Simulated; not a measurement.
## How the width of the whole s-p valence band of rock-salt MgSe moves with the method

No measured width is given here for comparison.

```csv
level (code),value (eV),cell (Å³/atom)
LDA,12.97,20.35
BLYP,12.90,20.35
PBE,12.92,20.35
PBE-D4,12.97,20.15
PBEsol-D3(BJ),13.21,19.42
r²SCAN+rVV10,13.39,20.28
PBE0,14.21,20.35
r²SCAN0,14.49,20.35
Hartree–Fock,17.75,20.35
```

Widths are read from band energies on the run's k points.  Values are at the measured cell; PBE-D4 at the level's own equilibrium cell; PBEsol-D3(BJ) at the level's own equilibrium cell; r²SCAN+rVV10 at the level's own relaxed cell. Cutoffs and k meshes differ between the levels. The program's density-functional and Hartree–Fock values are scalar-relativistic unless marked +SOC, with PAW data made under PBE.

The program is an electronic-structure code.
